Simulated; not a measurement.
Input for the program: R-PBE/def2-TZVPPD on CH2O2 (SMILES O=CO) with ghost functions, monomers drawn apart or pushed together. Files ending in .json are basis or fitting sets from the Basis Set Exchange.

Input:
```yaml
crystal:
  periodic: [false, false, false]
  atoms:
    - {symbol: O, position_ang: [-1.28626133, 0.59056233, 3.78865814]}
    - {symbol: C, position_ang: [-0.63260923, -0.14420787, 4.49343076]}
    - {symbol: O, position_ang: [0.40639755, -0.86866537, 4.10782092]}
    - {symbol: H, position_ang: [-0.83950202, -0.29232219, 5.56065126]}
    - {symbol: H, position_ang: [0.56166843, -0.70911517, 3.13983403]}
basis:
  gaussian:
    orbitals: def2-TZVPPD.json
    ghost_atoms:
      - {symbol: O, position_ang: [0.68714879, 0.14477863, 0.20756427]}
      - {symbol: H, position_ang: [0.35833907, -0.31763342, -0.57005566]}
      - {symbol: H, position_ang: [-0.07470795, 0.59903684, 0.61143557]}
hamiltonian:
  xc: {name: PBE}
scf: {lower_state_search: off}
```

The log:

```
WARN dft: RAYON_NUM_THREADS=1 ignored (pool sized by the plan → 1); use --threads N
Functional definition: PBE
these checks for a lower state are left out or cut short: stability, starts, cluster_reference, orbital_swaps, neighbouring_geometries, increment
integrals: 0.10 GiB planned
946 factors; their error is unknown
mean field: 0.85 GiB planned
mean field evaluation 1: about -5154.3848 eV, gradient 6.1e1 eV
mean field evaluation 2: about -5128.5735 eV, gradient 1.3e2 eV
mean field evaluation 4: about -5160.3636 eV, gradient 1.2e1 eV
mean field evaluation 8: about -5160.6044 eV, gradient 1.5e-1 eV
mean field evaluation 16: about -5160.5918 eV, gradient 6.3e-5 eV
mean field -5160.59184893 eV, -189.6482524734 hartree, gradient 2.6e-6 eV, S^2 0.000000; 0 other end points of the search recorded, 0 dependent functions left out
reference -5160.59189964 eV, -189.6482543368 hartree; 12, 12 occupied and 213, 213 virtual orbitals, 946 factors
Total energy: -5160.59189964 eV, -189.6482543368 hartree
Checks for a lower state left out: stability, starts, cluster_reference, orbital_swaps, neighbouring_geometries, increment
```

The run converged.

Cost: very roughly 1.2 core-seconds.
